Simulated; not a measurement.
Input (B3LYP-D3(BJ)/def2-TZVP):

Input:
```yaml
crystal:
  periodic: [false, false, false]
  atoms:
    - {symbol: F, position_ang: [0.03114448, 1.10244894, -0.30981789]}
    - {symbol: O, position_ang: [-0.02598092, 0.02366214, 0.52601034]}
    - {symbol: F, position_ang: [-0.02910364, -1.07779871, -0.28209435]}
basis:
  gaussian:
    orbitals: def2-TZVP
hamiltonian:
  xc: b3lyp
  dispersion: d3bj
relax: {f_tol: 0.002, max_steps: 150}
```

Output:

```
Functional definition: B3LYP
integrals: 0.01 GiB planned
463 factors; their error is unknown
mean field: 0.19 GiB planned
mean field evaluation 1: about -7476.4049 eV, gradient 2.6e1 eV
mean field evaluation 2: about -7475.1985 eV, gradient 3.9e1 eV
mean field evaluation 4: about -7477.2193 eV, gradient 8.8e-1 eV
mean field evaluation 8: about -7477.2423 eV, gradient 3.3e-2 eV
mean field evaluation 16: about -7477.2423 eV, gradient 1.8e-5 eV
mean field -7477.24234947 eV, -274.7835880860 hartree, gradient 1.8e-5 eV, S^2 0.000000; 0 other end points of the search recorded, 0 dependent functions left out
the calculation of the forces begins
reference -7477.24246732 eV, -274.7835924170 hartree; 13, 13 occupied and 80, 80 virtual orbitals, 463 factors
relax step   1: F+E_penalty+E_count = -7477.26663439 eV  Δ(F+E_penalty+E_count) = +0.000e0 eV  max|allowed force component| = 1.974e0 eV/Å  Δτ_max = 0.0000 Å  (28 SCF iters, accepted)
these checks for a lower state are left out or cut short: starts, cluster_reference, orbital_swaps, neighbouring_geometries, increment
integrals: 0.01 GiB planned
463 factors; their error is unknown
mean field: 0.19 GiB planned
mean field -7477.28583294 eV, -274.7851860740 hartree, gradient 1.3e-5 eV, S^2 0.000000; 0 other end points of the search recorded, 0 dependent functions left out
the calculation of the forces begins
reference -7477.28595120 eV, -274.7851904203 hartree; 13, 13 occupied and 80, 80 virtual orbitals, 463 factors
relax step   2: F+E_penalty+E_count = -7477.31011033 eV  Δ(F+E_penalty+E_count) = -4.348e-2 eV  max|allowed force component| = 7.479e-1 eV/Å  Δτ_max = 0.0183 Å  (31 SCF iters, accepted)
these checks for a lower state are left out or cut short: starts, cluster_reference, orbital_swaps, neighbouring_geometries, increment
integrals: 0.01 GiB planned
463 factors; their error is unknown
mean field: 0.19 GiB planned
mean field evaluation 32: about -7477.2934 eV, gradient 1.5e-5 eV
mean field -7477.29335027 eV, -274.7854623310 hartree, gradient 1.5e-5 eV, S^2 0.000000; 0 other end points of the search recorded, 0 dependent functions left out
the calculation of the forces begins
reference -7477.29346871 eV, -274.7854666837 hartree; 13, 13 occupied and 80, 80 virtual orbitals, 463 factors
relax step   3: F+E_penalty+E_count = -7477.31759074 eV  Δ(F+E_penalty+E_count) = -7.480e-3 eV  max|allowed force component| = 3.032e-1 eV/Å  Δτ_max = 0.0148 Å  (31 SCF iters, accepted)
these checks for a lower state are left out or cut short: starts, cluster_reference, orbital_swaps, neighbouring_geometries, increment
integrals: 0.01 GiB planned
463 factors; their error is unknown
mean field: 0.19 GiB planned
mean field -7477.29509287 eV, -274.7855263702 hartree, gradient 1.5e-5 eV, S^2 0.000000; 0 other end points of the search recorded, 0 dependent functions left out
the calculation of the forces begins
reference -7477.29521142 eV, -274.7855307270 hartree; 13, 13 occupied and 80, 80 virtual orbitals, 463 factors
relax step   4: F+E_penalty+E_count = -7477.31935007 eV  Δ(F+E_penalty+E_count) = -1.759e-3 eV  max|allowed force component| = 5.479e-3 eV/Å  Δτ_max = 0.0081 Å  (31 SCF iters, accepted)
these checks for a lower state are left out or cut short: starts, cluster_reference, orbital_swaps, neighbouring_geometries, increment
integrals: 0.01 GiB planned
463 factors; their error is unknown
mean field: 0.19 GiB planned
mean field -7477.29509606 eV, -274.7855264877 hartree, gradient 1.5e-5 eV, S^2 0.000000; 0 other end points of the search recorded, 0 dependent functions left out
the calculation of the forces begins
reference -7477.29521462 eV, -274.7855308445 hartree; 13, 13 occupied and 80, 80 virtual orbitals, 463 factors
relax step   5: F+E_penalty+E_count = -7477.31935238 eV  Δ(F+E_penalty+E_count) = -2.306e-6 eV  max|allowed force component| = 1.489e-4 eV/Å  Δτ_max = 0.0003 Å  (32 SCF iters, accepted)
integrals: 0.01 GiB planned
463 factors; their error is unknown
mean field: 0.19 GiB planned
mean field evaluation 64: about -7477.2951 eV, gradient 3.3e-2 eV
mean field -7477.29509606 eV, -274.7855264877 hartree, gradient 1.5e-5 eV, S^2 0.000000; 1 other end points of the search recorded, 0 dependent functions left out
the calculation of the forces begins
reference -7477.29521462 eV, -274.7855308445 hartree; 13, 13 occupied and 80, 80 virtual orbitals, 463 factors
Total energy: -7477.31947093 eV, -274.7864222476 hartree
Atom 0 at     0.031982     1.116375    -0.323631 Å, force     0.000001     0.000115     0.000059 eV/Å
Atom 1 at    -0.026877     0.023957     0.553218 Å, force     0.000004    -0.000038    -0.000149 eV/Å
Atom 2 at    -0.029046    -1.092020    -0.295489 Å, force    -0.000005    -0.000077     0.000090 eV/Å
Dipole moment:    -0.002089     0.000869     0.063580 e Å
```
